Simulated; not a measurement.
Reaction: CH5N (methanamine, SMILES CN) → CH4N (SMILES [CH2]N, doublet) + H (doublet) (the C-H bond breaks)
Each species at its own B3LYP-D3(BJ)/def2-TZVP minimum.

Total energies in hartree. Radicals and triplets start from unrestricted determinants; spin-orbit coupling is neglected. Cores are frozen in correlated methods. No relativity. For partners of very few electrons the exact lower level stands in for a higher one.

```csv
species,HF/cc-pVTZ,CCSD(T)/cc-pVTZ,HF/cc-pVQZ,CCSD(T)/cc-pVQZ,CCSD(T)/cc-pVDZ,CCSDT(Q)/cc-pVDZ
"1: CH5N (methanamine, SMILES CN)",-95.25314,-95.69657,-95.26063,-95.72773,-95.58581,-95.58689
"2: CH4N (SMILES [CH2]N, doublet)",-94.63037,-95.03819,-94.63793,-95.06838,-94.93237,-94.93353
3: H (doublet),-0.49981,-0.49981,-0.49995,-0.49995,-0.49928,-0.49928
```

**Question.** Work out the bond dissociation energy (0 K, harmonic B3LYP-D3(BJ) zero-point energies) in kcal/mol: take Hartree-Fock from cc-pVQZ, extrapolate the CCSD(T) correlation energy as X^-3 (X = 3, 4), and add CCSDT(Q) - CCSD(T) in cc-pVDZ. The further terms named in the bracket sum to -0.01386 hartree. 1 hartree = 627.51 kcal/mol.

**Answer.** 
Species 1: correlation (64·(-0.46710) - 27·(-0.44343))/37 = -0.48437; step -0.00108; E1 = -95.26063 + (-0.48437) + (-0.00108) = -95.74608
Species 2: correlation (64·(-0.43045) - 27·(-0.40782))/37 = -0.44696; step -0.00116; E2 = -94.63793 + (-0.44696) + (-0.00116) = -95.08605
Species 3: correlation (64·(0.00000) - 27·(0.00000))/37 = 0.00000; step +0.00000; E3 = -0.49995 + (0.00000) + (+0.00000) = -0.49995
-1·E1 +1·E2 +1·E3 -0.01386 = 0.14622 hartree = 91.8 kcal/mol.
